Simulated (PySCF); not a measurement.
**C2H2FNO (SMILES N#COCF), step by step**

Aim: the energy along one coordinate (N12-D3(0)/DZP-DKH), then the energy along one coordinate (MP2/6-311++G**) of C2H2FNO. Input form: a Python script.

Program for the calculation: PySCF 2.14.0.

### 1 The molecule

C2H2FNO: 7 atoms, total charge 0, spin state singlet. SMILES: `N#COCF`. The coordinates come from a PBE0-D4/def2-TZVP relaxation. This is a higher conformer, about 8 kJ/mol above the lowest found by a separate search.

Bond lengths: N1–C2 1.154 Å, C2–O3 1.284 Å, O3–C4 1.436 Å, C4–F5 1.336 Å, C4–H6 1.093 Å, C4–H7 1.093 Å. Angles: N1–C2–O3 178.9°, C2–O3–C4 114.3°, O3–C4–F5 105.4°, O3–C4–H6 109.0°, O3–C4–H7 109.0°, F5–C4–H6 110.2°, F5–C4–H7 110.2°, H6–C4–H7 112.8°.

### 2 An energy scan at N12-D3(0)/DZP-DKH (sfX2C) (run 1)

geometry.xyz

```xyz
7
C2H2FNO
N      1.845800    -0.989600     1.394100
C      1.086400    -0.857300     0.535600
O      0.249300    -0.730400    -0.430000
C     -0.589600     0.431400    -0.337100
F     -1.373100     0.390700    -1.418800
H     -1.195200     0.361300     0.569800
H      0.037700     1.326000    -0.359300
```

input.py

```python
import numpy
from pyscf import gto, dft
from scipy.spatial.transform import Rotation

molecule = gto.Mole()
molecule.atom = 'geometry.xyz'
molecule.max_memory = 1860
molecule.verbose = 3
molecule.basis = 'dzp-dkh'
molecule.spin = 0
molecule.build()

x0 = molecule.atom_coords(unit='angstrom')
axis = x0[2] - x0[3]
r0 = 179.669  # dihedral 5-4-3-2 of the start, degrees
axis /= numpy.linalg.norm(axis)

scan, good = [], []
for r in [0, 30, 60, 90, 120, 150, 180]:
    xyz = x0.copy()
    xyz[[0, 1, 2]] = Rotation.from_rotvec(axis * numpy.radians(r - r0)).apply(x0[[0, 1, 2]] - x0[2]) + x0[2]
    molecule.set_geom_(xyz, unit='angstrom')
    mf = dft.RKS(molecule)
    mf.xc = 'n12'
    mf = mf.x2c()
    mf.disp = 'd3zero'
    mf.kernel()
    e_final = mf.e_tot
    scan.append((r, e_final))
    good.append(mf.converged)
    print('dihedral = %.1f deg   E = %.8f Eh   converged: %s' % (r, e_final, good[-1]))

e0 = min(e for r, e in scan)
print('angle   E - Emin (kcal/mol)')
for r, e in scan:
    print('%6.3f %10.3f' % (r, (e - e0) * 627.5095))
```

Launch:

```
$ OMP_NUM_THREADS=1 python input.py
```

Standard output:

```text
converged SCF energy = -307.344852115824
dihedral = 0.0 deg   E = -307.34485212 Eh   converged: True
converged SCF energy = -307.347454163526
dihedral = 30.0 deg   E = -307.34745416 Eh   converged: True
converged SCF energy = -307.351127896002
dihedral = 60.0 deg   E = -307.35112790 Eh   converged: True
converged SCF energy = -307.351748175743
dihedral = 90.0 deg   E = -307.35174818 Eh   converged: True
converged SCF energy = -307.350767234645
dihedral = 120.0 deg   E = -307.35076723 Eh   converged: True
converged SCF energy = -307.350475702513
dihedral = 150.0 deg   E = -307.35047570 Eh   converged: True
converged SCF energy = -307.350573854774
dihedral = 180.0 deg   E = -307.35057385 Eh   converged: True
angle   E - Emin (kcal/mol)
 0.000      4.327
30.000      2.695
60.000      0.389
90.000      0.000
120.000      0.616
150.000      0.798
180.000      0.737
```

Run time: 98 s. Hardware: 1 thread of AMD EPYC (Zen 3), shared host; peak memory 0.4 GiB.

The scan, from its lowest point:

| F5–C4–O3–C2 (°) | energy (kJ/mol) |
| --- | --- |
| 0.000 | 18.1 |
| 30.000 | 11.3 |
| 60.000 | 1.6 |
| 90.000 | 0.0 |
| 120.000 | 2.6 |
| 150.000 | 3.3 |
| 180.000 | 3.1 |

### 3 The energy along one coordinate at MP2/6-311++G(d,p) (Cartesian functions) (run 2)

job.py

```python
import numpy
from pyscf import gto, scf, mp
from scipy.spatial.transform import Rotation

mol = gto.M(
    atom=[
    ('N', (1.845800, -0.989600, 1.394100)),
    ('C', (1.086400, -0.857300, 0.535600)),
    ('O', (0.249300, -0.730400, -0.430000)),
    ('C', (-0.589600, 0.431400, -0.337100)),
    ('F', (-1.373100, 0.390700, -1.418800)),
    ('H', (-1.195200, 0.361300, 0.569800)),
    ('H', (0.037700, 1.326000, -0.359300)),
],
    charge=0,
    basis='6-311++g**',
    verbose=3,
    spin=0,
    cart=True,
    max_memory=1860,
)

x0 = mol.atom_coords(unit='angstrom')
axis = x0[2] - x0[3]
r0 = 179.669  # dihedral 5-4-3-2 of the start, degrees
axis /= numpy.linalg.norm(axis)
dm = None
scan, good = [], []
for r in [0, 30, 60, 90, 120, 150, 180]:
    xyz = x0.copy()
    xyz[[0, 1, 2]] = Rotation.from_rotvec(axis * numpy.radians(r - r0)).apply(x0[[0, 1, 2]] - x0[2]) + x0[2]
    mol.set_geom_(xyz, unit='angstrom')
    hf = scf.RHF(mol)
    hf.kernel(dm0=dm)
    dm = hf.make_rdm1()
    pt = mp.MP2(hf, frozen=5).run()
    energy = pt.e_tot
    scan.append((r, energy))
    good.append(hf.converged)
    print('dihedral = %.1f deg   E = %.8f Eh   converged: %s' % (r, energy, good[-1]))

e0 = min(e for r, e in scan)
print('angle   E - Emin (kcal/mol)')
for r, e in scan:
    print('%6.3f %10.3f' % (r, (e - e0) * 627.5095))
```

Launch:

```
$ OMP_NUM_THREADS=1 python job.py
```

Standard output:

```text
converged SCF energy = -305.682350296974
E(RMP2) = -306.535252968959  E_corr = -0.852902671984534
E(SCS-RMP2) = -306.509524851143  E_corr = -0.827174554168275
dihedral = 0.0 deg   E = -306.53525297 Eh   converged: True
converged SCF energy = -305.685861517833
E(RMP2) = -306.538659719842  E_corr = -0.852798202009299
E(SCS-RMP2) = -306.51293808895  E_corr = -0.82707657111687
dihedral = 30.0 deg   E = -306.53865972 Eh   converged: True
converged SCF energy = -305.690321730185
E(RMP2) = -306.542840658861  E_corr = -0.852518928675515
E(SCS-RMP2) = -306.517139290795  E_corr = -0.826817560609932
dihedral = 60.0 deg   E = -306.54284066 Eh   converged: True
converged SCF energy = -305.690601360288
E(RMP2) = -306.542980665626  E_corr = -0.852379305337605
E(SCS-RMP2) = -306.517293496171  E_corr = -0.826692135882174
dihedral = 90.0 deg   E = -306.54298067 Eh   converged: True
converged SCF energy = -305.689343383619
E(RMP2) = -306.541877033475  E_corr = -0.852533649855934
E(SCS-RMP2) = -306.516186747338  E_corr = -0.826843363719475
dihedral = 120.0 deg   E = -306.54187703 Eh   converged: True
converged SCF energy = -305.689432796335
E(RMP2) = -306.541759845844  E_corr = -0.852327049508979
E(SCS-RMP2) = -306.516118602359  E_corr = -0.826685806023615
dihedral = 150.0 deg   E = -306.54175985 Eh   converged: True
converged SCF energy = -305.689874922833
E(RMP2) = -306.5418814172  E_corr = -0.852006494367562
E(SCS-RMP2) = -306.516292472908  E_corr = -0.826417550075309
dihedral = 180.0 deg   E = -306.54188142 Eh   converged: True
angle   E - Emin (kcal/mol)
 0.000      4.849
30.000      2.711
60.000      0.088
90.000      0.000
120.000      0.693
150.000      0.766
180.000      0.690
```

Wall time 83 s (1 thread of AMD EPYC (Zen 3), shared host); peak memory 0.81 GiB.

The scan, from its lowest point:

| F5–C4–O3–C2 (°) | energy (kJ/mol) |
| --- | --- |
| 0.000 | 20.3 |
| 30.000 | 11.3 |
| 60.000 | 0.4 |
| 90.000 | 0.0 |
| 120.000 | 2.9 |
| 150.000 | 3.2 |
| 180.000 | 2.9 |
